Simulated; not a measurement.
Related cells compared by their volume per atom.

Cell A: B2O3 (P-62c), 10 atoms in the cell; this is a structure built by hand that this text hasn't matched to a measured one, k-point mesh 12×12×6 on the run's own vectors.
```xyz
10
Lattice="4.3877 0.0000 0.0000 -2.1939 3.7999 0.0000 0.0000 0.0000 6.6683" Properties=species:S:1:pos:R:3 pbc="T T T"
O      3.5566     1.0928     1.6671
B      2.1939     1.2666     1.6671
B      0.0000     0.0000     1.6671
O      1.6630     2.5337     1.6671
O      1.3619     0.1734     1.6671
O     -0.8320     3.6265     5.0012
B      0.0000     0.0000     5.0012
B      0.0000     2.5332     5.0012
O     -0.5308     1.2661     5.0012
O      1.3628     2.7071     5.0012
```

Cell B: B2O3 (P-6), 20 atoms in the cell; this is a structure built by hand that this text hasn't matched to a measured one, k-point mesh 6×6×6 on the run's own vectors.
```
CELL_PARAMETERS angstrom
      0.00000     0.00000     6.13992
      6.65528     0.00000     0.00000
     -3.32764     5.76364     0.00000
ATOMIC_POSITIONS crystal
  O  0.00000 0.66838 0.54050
  B  0.00000 0.49600 0.59719
  O  0.00000 0.56733 0.83104
  B  0.00000 0.66667 0.33333
  O  0.00000 0.45950 0.12788
  B  0.00000 0.40281 0.89882
  O  0.00000 0.16896 0.73630
  O  0.00000 0.87212 0.33162
  B  0.00000 0.10118 0.50400
  O  0.00000 0.26370 0.43267
  O  0.50000 0.00114 0.20679
  B  0.50000 0.82982 0.26197
  O  0.50000 0.90084 0.49689
  B  0.50000 0.00000 0.00000
  O  0.50000 0.79321 0.79435
  B  0.50000 0.73803 0.56785
  O  0.50000 0.50311 0.40394
  O  0.50000 0.20565 0.99886
  B  0.50000 0.43215 0.17018
  O  0.50000 0.59606 0.09916
```

Cell C: B2O3 (P-62c), 30 atoms in the cell; this is a structure built by hand that this text hasn't matched to a measured one, k-point mesh 6×5×5 on the run's own vectors.
```xyz
30
Lattice="0.0000 0.0000 6.6268 8.8193 0.0000 0.0000 -4.4096 7.6377 0.0000" Properties=species:S:1:pos:R:3 pbc="T T T"
O      7.1276     2.1608     1.6567
B      5.7655     2.3185     1.6567
O      5.2898     3.6160     1.6567
B      7.9331     1.0622     1.6567
O      3.0451     7.4039     1.6567
O      3.3842     5.0923     1.6567
B      3.9287     3.8338     1.6567
O      3.0428     2.7731     1.6567
B      3.9328     6.3391     1.6567
O     -3.5249     6.5729     1.6567
O      2.7171     0.3846     1.6567
B      3.5348     1.4854     1.6567
O      4.8963     1.2486     1.6567
B      1.3631     0.2364     1.6567
O      0.4798     1.2986     1.6567
O     -1.6925     7.2531     4.9701
B     -3.0466     7.4013     4.9701
O      0.8848     1.0648     4.9701
B     -0.8749     6.1523     4.9701
O     -1.3668     4.8647     4.9701
O     -1.0255     2.5454     4.9701
B     -0.4768     1.2986     4.9701
O      7.4547     0.2338     4.9701
B     -0.4810     3.8039     4.9701
O      0.8801     4.0217     4.9701
O      2.7180     5.4770     4.9701
B      3.5234     6.5755     4.9701
O      4.8894     6.3391     4.9701
B      1.3559     5.3192     4.9701
O      0.4867     6.3891     4.9701
```

Computed with an electronic-structure code (plane waves, PAW), the program's default PAW set. Each column's cells are at rest at that level. The structures are the rest points that the relaxations reached, not proven lowest. Larger cells are relaxed from a start prepared with the learned potential CHGNet, on a coarser mesh till forces fall under 0.03 eV/Å, which some starts already meet. The meshes named are those of the closing points.

Values (Å³):

| system | PBE+D3(BJ) | r2SCAN+D4 (own geometry) |
|---|---|---|
| A | 11.12 | 10.57 |
| B | 11.78 | 11.12 |
| C | 14.88 | 14.26 |

With PBE+D3(BJ) the value is lowest for A and highest for C. With r2SCAN+D4 (own geometry) the value is lowest for A and highest for C.

The program is a first-principles code.
